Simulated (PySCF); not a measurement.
Species: 2-fluoro-1-methylenecyclopropane, C4H5F.
SMILES with atom numbers: `[CH2:1]=[C:2]1[CH2:3][C@@H:4]1[F:5]` (hydrogens: H6, H7 on C1; H8, H9 on C3; H10 on C4)

The same species was optimised twice, with GFN2-xTB and with PBE0-D3(BJ)/def2-SVP (PySCF), and the same property calculations (PySCF, gas phase) were run on both structures.

```tsv
coordinate	GFN2-xTB	PBE0-D3(BJ)/def2-SVP	change
C1–H7 (Å)	1.078	1.094	+0.016
C1–H6 (Å)	1.078	1.094	+0.016
C3–H9 (Å)	1.080	1.096	+0.016
C3–H8 (Å)	1.081	1.096	+0.015
C1=C2 (Å)	1.308	1.323	+0.015
C4–H10 (Å)	1.084	1.097	+0.013
C4–F5 (Å)	1.369	1.357	-0.012
C2–C4 (Å)	1.464	1.458	-0.006
C2–C3 (Å)	1.469	1.471	+0.002
C3–C4 (Å)	1.512	1.513	+0.001
C3–C4–H10 (°)	121.0	118.6	-2.4
C2–C4–H10 (°)	121.9	119.8	-2.1
F5–C4–H10 (°)	109.7	111.7	+2.0
C4–C3–H8 (°)	117.4	116.2	-1.2
C2–C3–H8 (°)	117.6	116.7	-0.9
C2–C3–H9 (°)	120.0	120.9	+0.9
H6–C1–H7 (°)	116.9	117.7	+0.8
H8–C3–H9 (°)	114.0	114.6	+0.6
```

Rotational constants: A = 10037, B = 4148, C = 3260 MHz (GFN2-xTB) against A = 9993, B = 4139, C = 3248 MHz (PBE0-D3(BJ)/def2-SVP). Point groups within 0.08 Å: C1 and C1.

On the GFN2-xTB structure: lowest singlet, TDDFT (eV) 6.22 [wB97X-D/def2-SVPD]; lowest triplet, Tamm–Dancoff (eV) 4.41 [wB97X-D/def2-SVPD]; isotropic polarisability (au) 48.4 [wB97X-D/def2-SVPD]; HOMO (eV) -9.84 [wB97X-D/def2-SVPD]; LUMO (eV) 1.27 [wB97X-D/def2-SVPD]; dipole (D) 1.86 [wB97X-D/def2-SVPD]; HOMO (eV) -7.94 [PBE0/pcSseg-1]; LUMO (eV) -0.45 [PBE0/pcSseg-1]; dipole (D) 1.76 [PBE0/pcSseg-1]; GIAO shielding of C1 (ppm) 69.5 [PBE0/pcSseg-1]; GIAO shielding of C2 (ppm) 47.8 [PBE0/pcSseg-1]; GIAO shielding of C3 (ppm) 172.3 [PBE0/pcSseg-1]; GIAO shielding of C4 (ppm) 116.5 [PBE0/pcSseg-1]; GIAO shielding of F5 (ppm) 399.8 [PBE0/pcSseg-1]; C1s of C1 (eV) 290.57 [delta-SCF UKS SCAN, pcX-2 on the ionised atom, pcseg-1 elsewhere, spin-free X2C]; C1s of C2 (eV) 290.89 [delta-SCF UKS SCAN, pcX-2 on the ionised atom, pcseg-1 elsewhere, spin-free X2C]; C1s of C3 (eV) 291.06 [delta-SCF UKS SCAN, pcX-2 on the ionised atom, pcseg-1 elsewhere, spin-free X2C]; C1s of C4 (eV) 293.08 [delta-SCF UKS SCAN, pcX-2 on the ionised atom, pcseg-1 elsewhere, spin-free X2C]; F1s of F5 (eV) 692.32 [delta-SCF UKS SCAN, pcX-2 on the ionised atom, pcseg-1 elsewhere, spin-free X2C].

What do these properties become on the PBE0-D3(BJ)/def2-SVP structure?

```
                                    property                                                                            level  on GFN2-xTB  on PBE0-D3(BJ)/def2-SVP  change
                  lowest singlet, TDDFT (eV)                                                                wB97X-D/def2-SVPD         6.22                     6.20   -0.02
           lowest triplet, Tamm–Dancoff (eV)                                                                wB97X-D/def2-SVPD         4.41                     4.26   -0.15
               isotropic polarisability (au)                                                                wB97X-D/def2-SVPD         48.4                     49.2    +0.8
                                   HOMO (eV)                                                                wB97X-D/def2-SVPD        -9.84                    -9.76   +0.08
                                   LUMO (eV)                                                                wB97X-D/def2-SVPD         1.27                     1.21   -0.06
                                  dipole (D)                                                                wB97X-D/def2-SVPD         1.86                     1.77   -0.09
energy, GFN2-xTB geometry as zero (kcal/mol)                                                                wB97X-D/def2-SVPD          0.0                     -0.5    -0.5
                                   HOMO (eV)                                                                    PBE0/pcSseg-1        -7.94                    -7.86   +0.08
                                   LUMO (eV)                                                                    PBE0/pcSseg-1        -0.45                    -0.51   -0.06
                                  dipole (D)                                                                    PBE0/pcSseg-1         1.76                     1.67   -0.09
energy, GFN2-xTB geometry as zero (kcal/mol)                                                                    PBE0/pcSseg-1          0.0                     -0.3    -0.3
                  GIAO shielding of C1 (ppm)                                                                    PBE0/pcSseg-1         69.5                     65.8    -3.7
                  GIAO shielding of C2 (ppm)                                                                    PBE0/pcSseg-1         47.8                     44.5    -3.3
                  GIAO shielding of C3 (ppm)                                                                    PBE0/pcSseg-1        172.3                    170.2    -2.1
                  GIAO shielding of C4 (ppm)                                                                    PBE0/pcSseg-1        116.5                    117.4    +0.9
                  GIAO shielding of F5 (ppm)                                                                    PBE0/pcSseg-1        399.8                    402.1    +2.3
                              C1s of C1 (eV)  delta-SCF UKS SCAN, pcX-2 on the ionised atom, pcseg-1 elsewhere, spin-free X2C       290.57                   290.64   +0.07
                              C1s of C2 (eV)  delta-SCF UKS SCAN, pcX-2 on the ionised atom, pcseg-1 elsewhere, spin-free X2C       290.89                   290.90   +0.01
                              C1s of C3 (eV)  delta-SCF UKS SCAN, pcX-2 on the ionised atom, pcseg-1 elsewhere, spin-free X2C       291.06                   291.08   +0.02
                              C1s of C4 (eV)  delta-SCF UKS SCAN, pcX-2 on the ionised atom, pcseg-1 elsewhere, spin-free X2C       293.08                   293.11   +0.03
                              F1s of F5 (eV)  delta-SCF UKS SCAN, pcX-2 on the ionised atom, pcseg-1 elsewhere, spin-free X2C       692.32                   692.46   +0.14
```

The heavy atoms differ by 0.008 Å rms after alignment. Among all bonds C1=C2, C1–H6, C1–H7, C3–H8 and C3–H9 change most and about equally (+0.015 to +0.016 Å). Changes are differences of the printed values. Neither structure is proved a minimum here.

The pairwise dispersion term of wB97X-D wasn't added to the energies; at a given geometry it leaves orbitals and properties as they are.

Time and hardware: 7 timed runs behind this (inputs of 10 atoms) took 6.6 to 70 s of wall time each (median 26 s), on one thread of Arm Neoverse N1 (where recorded). Of these: PBE0-D3(BJ)/def2-SVP geometry optimisation, 11 s; PBE0/pcSseg-1 NMR shielding (2 runs), 6.6 to 16 s each; TDDFT wB97X-D/def2-SVPD (2 runs), 26 to 70 s each. Each time covers all that its run computed. Some hosts were shared, so the times are rough.
